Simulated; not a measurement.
The input, for the program:

```yaml
crystal:
  periodic: [false, false, false]
  atoms:
    - {symbol: Si, position_ang: [0.000090, -0.000062, -0.043737]}
    - {symbol: H, position_ang: [1.415348, 0.014593, 0.409118]}
    - {symbol: H, position_ang: [-0.721058, 1.220018, 0.403029]}
    - {symbol: H, position_ang: [-0.696788, -1.232882, 0.406559]}
basis:
  gaussian: {orbitals: cc-pVDZ}
total_charge: 1
magnetization: {spin_polarized: true, initial_magnetization: 0}
hamiltonian: {xc: {name: PBE}, pseudopotentials: {relativity: none}}
correlation: {method: ccsdt, electrons: outside_noble_gas}
scf: {omitted_lower_state_checks: [cluster_reference]}
```

```sh
$ dft run in.yaml --threads 1 --pin off --events-out ev --progress --plain --max-ram 2393MiB
```

Output:

```
these checks for a lower state are left out or cut short: cluster_reference
615 factors; integrals over basis functions are off by at most 1.1e-7 eV
mean field evaluation 1: about -7910.2321 eV, gradient 1.1e1 eV
mean field evaluation 2: about -7910.2267 eV, gradient 1.1e1 eV
mean field evaluation 4: about -7911.3209 eV, gradient 1.6e0 eV
mean field evaluation 8: about -7911.3457 eV, gradient 3.0e-3 eV
mean field -7911.34566638 eV, -290.7365907369 hartree, gradient 1.3e-7 eV, S^2 0.000000; 0 other end points of the search recorded, 0 dependent functions left out
5 core orbitals not correlated: weight in the atoms' cores, before any rotation towards them, 1.000 or more for the frozen orbitals, at most 0.000 for the correlated occupied ones
reference -7899.59510363 eV, -290.3047655205 hartree; 3, 3 occupied and 25, 25 virtual orbitals, 615 factors
second order -2.46485949 eV of doubles, -0.16389973 eV of singles
cycle   1  -3.09055862 eV  change   -4.7e-1 eV  update   5.2e-2
cycle   2  -3.32162421 eV  change   -2.3e-1 eV  update   2.0e-2
cycle   3  -3.32943273 eV  change   -7.8e-3 eV  update   5.1e-3
cycle   4  -3.33339840 eV  change   -4.0e-3 eV  update   2.3e-3
cycle   5  -3.33311963 eV  change    2.8e-4 eV  update   5.2e-4
cycle   6  -3.33302588 eV  change    9.4e-5 eV  update   1.7e-4
cycle   7  -3.33312662 eV  change   -1.0e-4 eV  update   5.8e-5
cycle   8  -3.33312778 eV  change   -1.2e-6 eV  update   1.5e-5
cycle   9  -3.33312133 eV  change    6.4e-6 eV  update   3.9e-6
cycle  10  -3.33312166 eV  change   -3.3e-7 eV  update   1.1e-6
cycle  11  -3.33312172 eV  change   -6.3e-8 eV  update   3.6e-7
Total energy: -7902.92822535 eV, -290.4272554845 hartree
Checks for a lower state left out: cluster_reference
```

Ran on 1 thread of Arm Neoverse V1, shared host: 1.9 s wall, 0.11 GiB peak host memory.
